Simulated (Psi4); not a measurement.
**revPBE/def2-SVP run of C2H5NO (Acetaldoxime)**

Aim: the vertical ionisation energy of C2H5NO (Acetaldoxime) at revPBE/def2-SVP, from 2 runs. 

The results are computed with Psi4 1.11.

## Step 1: The system as given

The species is C2H5NO (9 atoms), meant as a singlet with charge 0. SMILES: `C/C=N/O`. Geometry: relaxed at PBE0-D4/def2-TZVP. This is one conformer, not always the lowest.

Bond lengths: C1–C2 1.484 Å, C2–N3 1.265 Å, N3–O4 1.386 Å, C1–H5 1.094 Å, C1–H6 1.090 Å, C1–H7 1.094 Å, C2–H8 1.092 Å, O4–H9 0.961 Å. Some angles: C1–C2–N3 120.1°, C2–N3–O4 111.8°, C1–C2–H8 119.8°, N3–C2–H8 120.1°, C2–C1–H5 110.7°, C2–C1–H6 110.4°, C2–C1–H7 110.7°, N3–O4–H9 102.9°, H5–C1–H6 109.0°, H5–C1–H7 107.0°.

## Step 2: Energy and gradient at revPBE/def2-SVP

The input, calc.py:

```python
import psi4

psi4.set_memory('2200 MB')
psi4.set_num_threads(1)
psi4.core.set_output_file('psi4.out', False)

molecule = psi4.geometry("""
0 1
C     -0.999280     0.587920     0.688160
C     -0.158930    -0.219510    -0.230580
N      1.101880    -0.122630    -0.187900
O      1.712900    -0.949740    -1.116540
H     -1.619700    -0.060530     1.313900
H     -0.373670     1.207730     1.329990
H     -1.679180     1.232480     0.123170
H     -0.631750    -0.898110    -0.944170
H      2.647720    -0.777630    -0.976020
symmetry c1
no_reorient
no_com
""")

psi4.set_options({
    'puream': True,
    'e_convergence': 1e-09,
    'd_convergence': 1e-08,
    'scf_type': 'pk',
    'dft_radial_points': 99,
    'dft_spherical_points': 590,
})

e_tot, wfn = psi4.gradient('revpbe/def2-SVP', molecule=molecule, return_wfn=True)
psi4.oeprop(wfn, 'LOWDIN_CHARGES', 'MULLIKEN_CHARGES', 'MAYER_INDICES', title='REVPBE')
print('gradient / Eh bohr^-1')
print(e_tot.np.round(6))
print(f'energy = {wfn.energy():.10f} Eh')
```

Launch:

```console
$ python calc.py
```

psi4.out:

```text
[...]
  Running in c1 symmetry.
[...]
  Nuclear repulsion =  118.021263467320495
[...]
  Multiplicity = 1
[...]
  Nalpha       = 16
  Nbeta        = 16
[...]
    Number of basis functions: 81
[...]
   @RKS iter   1:  -208.58807775825647   -1.09630e-01   9.75217e-03 DIIS/ADIIS
[...]
   @RKS iter  12:  -208.92003570833600   -6.53699e-13   3.16357e-09 DIIS
[...]
    Orbital Energies [Eh]
    ---------------------
    Doubly Occupied:
       1A    -18.798831     2A    -14.037851     3A     -9.927348
       4A     -9.908783     5A     -0.984343     6A     -0.778296
       7A     -0.649186     8A     -0.503860     9A     -0.477926
      10A     -0.396883    11A     -0.383987    12A     -0.356113
      13A     -0.339117    14A     -0.334085    15A     -0.221389
      16A     -0.208649
[...]
  @RKS Final Energy:  -208.92003570833600
   => Energetics <=
    Nuclear Repulsion Energy =            118.0212634673204946
    One-Electron Energy =                -517.0029207295149263
    Two-Electron Energy =                 218.1658104170593901
    DFT Exchange-Correlation Energy =     -28.1041888632009851
    Empirical Dispersion Energy =           0.0000000000000000
    VV10 Nonlocal Energy =                  0.0000000000000000
    Total Energy =                       -208.9200357083360018
[...]
 Multipole Moments:
 ------------------------------------------------------------------------------------
     Multipole            Electronic (a.u.)      Nuclear  (a.u.)        Total (a.u.)
 ------------------------------------------------------------------------------------
 L = 1.  Multiply by 2.5417464519 to convert [e a0] to [Debye]
 Dipole X            :        -24.3011494           24.2083743           -0.0927751
 Dipole Y            :         10.5145024          -10.4727299            0.0417725
 Dipole Z            :         12.6266334          -12.5766376            0.0499958
 Magnitude           :                                                    0.1133656
[...]
  -Total Gradient:
     Atom            X                  Y                   Z
    ------   -----------------  -----------------  -----------------
       1        0.000106193811     0.001391900724     0.001500561274
       2        0.021536991902    -0.001471740465    -0.002668242647
       3       -0.029589603370    -0.006284164368    -0.005356315411
       4        0.006301192460     0.008925433801     0.009381894281
       5        0.007106221210     0.005982984292    -0.006897071988
       6       -0.006178176616    -0.006608669963    -0.006867858828
       7        0.007705164904    -0.007001204965     0.005058896371
       8        0.006367245728     0.007897897065     0.008261522827
       9       -0.013358657377    -0.002833020487    -0.002413851301
[...]
  Mulliken Charges: (a.u.)
   Center  Symbol    Alpha    Beta     Spin     Total
       1     C     2.97116  2.97116  0.00000  0.05768
       2     C     3.03532  3.03532  0.00000 -0.07064
       3     N     3.52939  3.52939  0.00000 -0.05878
       4     O     4.09047  4.09047  0.00000 -0.18094
       5     H     0.48401  0.48401  0.00000  0.03198
       6     H     0.48709  0.48709  0.00000  0.02582
       7     H     0.48402  0.48402  0.00000  0.03197
       8     H     0.50075  0.50075  0.00000 -0.00150
       9     H     0.41780  0.41780  0.00000  0.16441
   Total alpha = 16.00000, Total beta = 16.00000, Total charge =  0.00000
[...]
```

The script printed:

```text
gradient / Eh bohr^-1
[[ 0.000106  0.001392  0.001501]
 [ 0.021537 -0.001472 -0.002668]
 [-0.02959  -0.006284 -0.005356]
 [ 0.006301  0.008925  0.009382]
 [ 0.007106  0.005983 -0.006897]
 [-0.006178 -0.006609 -0.006868]
 [ 0.007705 -0.007001  0.005059]
 [ 0.006367  0.007898  0.008262]
 [-0.013359 -0.002833 -0.002414]]
energy = -208.9200357083 Eh
```

Run time: 16 s. Hardware: 1 thread of Intel Xeon 6975P-C (Granite Rapids), shared host; peak memory 1.3 GiB.

## Step 3: The doublet cation, same level

The input, input.inp:

```
memory 2.2 GB

molecule m {
  1 2
  C     -0.999280     0.587920     0.688160
  C     -0.158930    -0.219510    -0.230580
  N      1.101880    -0.122630    -0.187900
  O      1.712900    -0.949740    -1.116540
  H     -1.619700    -0.060530     1.313900
  H     -0.373670     1.207730     1.329990
  H     -1.679180     1.232480     0.123170
  H     -0.631750    -0.898110    -0.944170
  H      2.647720    -0.777630    -0.976020
  symmetry c1
  no_reorient
  no_com
}

set {
  basis                def2-SVP
  reference            uks
  puream               true
  e_convergence        1e-09
  d_convergence        1e-08
  scf_type             pk
  dft_radial_points    99
  dft_spherical_points 590
  maxiter              100
}

result, w = gradient("revpbe", return_wfn=True)
oeprop(w, "WIBERG_LOWDIN_INDICES", "MAYER_INDICES", "DIPOLE", title="REVPBE")
print_variables()
```

Launch:

```console
$ psi4 -n 1 input.inp input.out
```

input.out, shortened:

```text
[...]
  Running in c1 symmetry.
[...]
  Nuclear repulsion =  118.021263467320495
[...]
  Multiplicity = 2
[...]
  Nalpha       = 16
  Nbeta        = 15
[...]
    Number of basis functions: 81
[...]
   @UKS iter   1:  -208.32392366947798    1.54524e-01   8.29315e-03 ADIIS/DIIS
[...]
   @UKS iter  15:  -208.57347812350352   -4.26326e-13   3.16259e-09 DIIS
[...]
   @S^2 Observed:                7.515143915E-01
[...]
  @UKS Final Energy:  -208.57347812350352
   => Energetics <=
    Nuclear Repulsion Energy =            118.0212634673204946
    One-Electron Energy =                -508.0878203192831961
    Two-Electron Energy =                 209.2333556543896691
    DFT Exchange-Correlation Energy =     -27.7402769259305124
    Empirical Dispersion Energy =           0.0000000000000000
    VV10 Nonlocal Energy =                  0.0000000000000000
    Total Energy =                       -208.5734781235035200
[...]
  -Total Gradient:
     Atom            X                  Y                   Z
    ------   -----------------  -----------------  -----------------
       1       -0.033382283933     0.005020908433     0.007122299613
       2        0.100070408759     0.000068065660    -0.004899995378
       3       -0.111259561159     0.003360040819     0.009177000855
       4        0.048457362052    -0.011828235835    -0.015262384257
       5        0.013456674629     0.010770697797    -0.004828483391
       6       -0.005750894719    -0.006883484380    -0.007192817499
       7        0.014184752819    -0.005007726062     0.009706053132
       8        0.007086237675     0.008818255009     0.009233084117
       9       -0.032866108025    -0.004318888743    -0.003054987501
[...]
 Multipole Moments:
 ------------------------------------------------------------------------------------
     Multipole            Electronic (a.u.)      Nuclear  (a.u.)        Total (a.u.)
 ------------------------------------------------------------------------------------
 L = 1.  Multiply by 2.5417464519 to convert [e a0] to [Debye]
 Dipole X            :        -23.5496083           24.2083743            0.6587660
 Dipole Y            :         10.0529430          -10.4727299           -0.4197869
 Dipole Z            :         12.0880803          -12.5766376           -0.4885573
 Magnitude           :                                                    0.9213479
[...]
```

Run time: 26 s. Hardware: 1 thread of Intel Xeon 6975P-C (Granite Rapids), shared host; peak memory 1.3 GiB.

## Step 4: What came out

At revPBE/def2-SVP:

| quantity | value |
| --- | --- |
| singlet C2H5NO: total energy | -208.92004 Eh |
| singlet C2H5NO: dipole moment | 0.29 D |
| singlet C2H5NO: HOMO energy | -5.68 eV |
| singlet C2H5NO: LUMO energy | -0.56 eV |
| singlet C2H5NO: HOMO–LUMO gap | 5.12 eV |
| singlet C2H5NO: largest force on an atom | 1.580 eV/Å |
| doublet cation: total energy | -208.57348 Eh |
| doublet cation: HOMO energy (highest over α and β) | -13.54 eV |
| doublet cation: LUMO energy (lowest over α and β) | -13.13 eV |
| doublet cation: ⟨S²⟩ | 0.752 |
| doublet cation: largest force on an atom | 5.743 eV/Å |
| vertical ionisation energy (to the doublet cation) | 9.430 eV |

Removing an electron at fixed nuclei costs 9.43 eV (910 kJ/mol). The largest force (singlet C2H5NO) is 1.58 eV/Å: the shape isn't a stationary point for this species at this level. −ε(HOMO) before ionisation, 5.68 eV, is 3.75 eV below this ionisation energy. Mulliken charges (singlet C2H5NO) run from -0.18 on O4 to +0.16 on H9; they depend strongly on the basis.
